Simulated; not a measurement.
Tetradymite Bi2Te3, treated with PBE-D3(BJ)+SOC (plane waves, PAW).

Run with plane-wave cutoff 520 eV, 10×10×10 k mesh, Fermi–Dirac smearing 0.01 eV, PAW data made under PBE.

Starting structure:

```
CELL_PARAMETERS angstrom
      2.19000     1.26440    10.16333
     -2.19000     1.26440    10.16333
      0.00000    -2.52879    10.16333
ATOMIC_POSITIONS crystal
  Bi 0.40000 0.40000 0.40000
  Bi 0.60000 0.60000 0.60000
  Te 0.00000 0.00000 0.00000
  Te 0.21000 0.21000 0.21000
  Te 0.79000 0.79000 0.79000
```

Problem. Into what structure does the relaxation of cell and atoms lead at this level, with the symmetry of the start kept?

Solution. The volume drops by 0.5 %; final space group R-3m.
```
CELL_PARAMETERS angstrom
      2.20140     1.27098    10.00806
     -2.20140     1.27098    10.00806
      0.00000    -2.54196    10.00806
ATOMIC_POSITIONS crystal
  Bi 0.40094 0.40094 0.40094
  Bi 0.59906 0.59906 0.59906
  Te 0.00000 0.00000 0.00000
  Te 0.20733 0.20733 0.20733
  Te 0.79267 0.79267 0.79267
```

Note: the gap at this level is very small, 0.04 eV on this k mesh.
